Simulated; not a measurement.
Input file for the program: U-CCSD(T)/cc-pV(D+d)Z on AlH, a point of a bond scan (R = 4.488 Å). Files ending in .json are basis or fitting sets from the Basis Set Exchange.

Input:
```yaml
crystal:
  periodic: [false, false, false]
  atoms:
    - {symbol: Al, position_ang: [-0.00000000, -0.00000000, -0.11871804]}
    - {symbol: H, position_ang: [0.00000000, 0.00000000, 4.36882403]}
basis:
  gaussian:
    orbitals: cc-pV_D+d_Z.json
correlation: {method: ccsd_t, electrons: outside_noble_gas}
scf: {omitted_lower_state_checks: [cluster_reference]}
magnetization: {spin_polarized: true, initial_magnetization: 0}
```

Give the final energy of this run.

-242.4218 hartree (reference determinant -242.3732, T1 diagnostic 0.015). Its determinant has ⟨S²⟩ = 1.01, a mixture of spin states.
